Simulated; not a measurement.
A set of cells, compared by their volume per atom.

Cell A: C (Pm-3n), 46 atoms in the cell; this is a structure built by hand that this text hasn't matched to a measured one, k-point mesh 5×5×5 on the run's own vectors.
```
C
1.0
    6.69730     0.00000     0.00000
    0.00000     6.69730     0.00000
    0.00000     0.00000     6.69730
C
46
Direct
  0.25000   0.00000   0.50000
  0.75000   0.00000   0.50000
  0.50000   0.25000   0.00000
  0.50000   0.75000   0.00000
  0.00000   0.50000   0.25000
  0.00000   0.50000   0.75000
  0.18449   0.18449   0.18449
  0.81551   0.81551   0.18449
  0.81551   0.18449   0.81551
  0.18449   0.81551   0.81551
  0.68449   0.68449   0.31551
  0.31551   0.31551   0.31551
  0.68449   0.31551   0.68449
  0.31551   0.68449   0.68449
  0.81551   0.81551   0.81551
  0.18449   0.18449   0.81551
  0.18449   0.81551   0.18449
  0.81551   0.18449   0.18449
  0.31551   0.31551   0.68449
  0.68449   0.68449   0.68449
  0.31551   0.68449   0.31551
  0.68449   0.31551   0.31551
  0.00000   0.30557   0.11877
  0.00000   0.69443   0.11877
  0.00000   0.30557   0.88123
  0.00000   0.69443   0.88123
  0.11877   0.00000   0.30557
  0.11877   0.00000   0.69443
  0.88123   0.00000   0.30557
  0.88123   0.00000   0.69443
  0.30557   0.11877   0.00000
  0.69443   0.11877   0.00000
  0.30557   0.88123   0.00000
  0.69443   0.88123   0.00000
  0.80557   0.50000   0.38123
  0.19443   0.50000   0.38123
  0.80557   0.50000   0.61877
  0.19443   0.50000   0.61877
  0.50000   0.61877   0.19443
  0.50000   0.61877   0.80557
  0.50000   0.38123   0.19443
  0.50000   0.38123   0.80557
  0.61877   0.80557   0.50000
  0.61877   0.19443   0.50000
  0.38123   0.80557   0.50000
  0.38123   0.19443   0.50000
```

Cell B: C (type-II clathrate framework, not diamond, Fd-3m), 34 atoms in the cell; this is a structure built by hand that this text hasn't matched to a measured one, k-point mesh 6×6×6 on the run's own vectors.
```
CELL_PARAMETERS angstrom
      0.00000     4.81967     4.81967
      4.81967     0.00000     4.81967
      4.81967     4.81967     0.00000
ATOMIC_POSITIONS crystal
  C  0.50000 0.50000 0.50000
  C  0.75000 0.75000 0.75000
  C  0.40854 0.40854 0.77439
  C  0.84146 0.84146 0.47561
  C  0.40854 0.40854 0.40854
  C  0.84146 0.47561 0.84146
  C  0.77439 0.40854 0.40854
  C  0.84146 0.84146 0.84146
  C  0.40854 0.77439 0.40854
  C  0.47561 0.84146 0.84146
  C  0.62892 0.86126 0.25491
  C  0.25491 0.62892 0.25491
  C  0.86126 0.25491 0.25491
  C  0.38874 0.62108 0.99509
  C  0.62108 0.99509 0.99509
  C  0.99509 0.38874 0.99509
  C  0.25491 0.25491 0.86126
  C  0.86126 0.25491 0.62892
  C  0.62892 0.25491 0.25491
  C  0.62108 0.38874 0.99509
  C  0.99509 0.62108 0.38874
  C  0.38874 0.99509 0.62108
  C  0.86126 0.62892 0.25491
  C  0.62892 0.25491 0.86126
  C  0.25491 0.86126 0.62892
  C  0.99509 0.99509 0.38874
  C  0.99509 0.38874 0.62108
  C  0.99509 0.62108 0.99509
  C  0.25491 0.25491 0.62892
  C  0.25491 0.86126 0.25491
  C  0.25491 0.62892 0.86126
  C  0.99509 0.99509 0.62108
  C  0.38874 0.99509 0.99509
  C  0.62108 0.99509 0.38874
```

Computed with an electronic-structure code (plane waves, PAW), its PAW set soft_1. Each column's cells are at rest at that level. The structures are the rest points that the relaxations reached, not proven lowest. Larger cells are relaxed from a start prepared with the learned potential CHGNet, on a coarser mesh till forces fall under 0.03 eV/Å, which some starts already meet. The meshes named are those of the closing points.

Values (Å³):

| cell | PBE | r2SCAN (own geometry) |
|---|---|---|
| A | 6.53 | 6.47 |
| B | 6.59 | 6.53 |

With PBE the value of B exceeds that of A by 0.06 Å³. With r2SCAN (own geometry) the value of B exceeds that of A by 0.06 Å³.

The program is a quantum-chemistry and plane-wave code.
